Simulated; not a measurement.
Ideal-gas functions of `[Cl][AlH][Cl]` at 298.15 K and 1 bar, from a frequency run at PBE0-D4/def2-TZVP.

Molar mass 98.9 g/mol, point group C2v (symmetry number 2), electronic degeneracy 1, moments of inertia 27.81, 226.27, 254.08 u Å². Harmonic wavenumbers (cm⁻¹, unscaled): 160, 451, 482, 585, 658, 2012.

Use S(trans) = R[1.5 ln M + 2.5 ln T − 1.1517]; rotational temperatures θ = 24.2544 K / I; S(rot) = R[ln(√π/σ · √(T³/θAθBθC)) + 1.5]; for each mode x = 1.438777 ν̃/T, S = R[x/(eˣ − 1) − ln(1 − e⁻ˣ)] and H = RT x/(eˣ − 1); 1 cm⁻¹ = 0.0119627 kJ/mol; R = 8.31446 J/(mol·K).

Q: By hand: the entropy, in J/(mol·K).

A: Translation 166.2. Rotation: θ = 0.8721, 0.1072, 0.0955 K, giving 102.1. Vibration, mode by mode: 10.67, 3.32, 2.95, 1.99, 1.51, 0.01, in all 20.4. Electronic 0.0. Sum 288.7 J/(mol·K).

Q: By hand: H − E and G − E in kJ/mol, counted from the electronic energy.

A: Zero-point energy ½ × 4348 × 0.0119627 = 26.0; thermal vibration 3.7; translation, rotation and pV give 4 RT = 9.9. H − E = 39.6 kJ/mol, and G − E = 39.6 − 298.15 × 288.7/1000 = -46.5 kJ/mol.

Vibration gives 7 % of the entropy.

Wall-clock times of runs on this molecule (4 atoms): PBE0-D4/def2-TZVP relaxation, 3.3 s; PBE0-D4/def2-TZVP vibrational analysis, 11 s. They ran on 4 threads of Arm Neoverse V2. The hosts were shared, so the times are rough. The program was a development build.
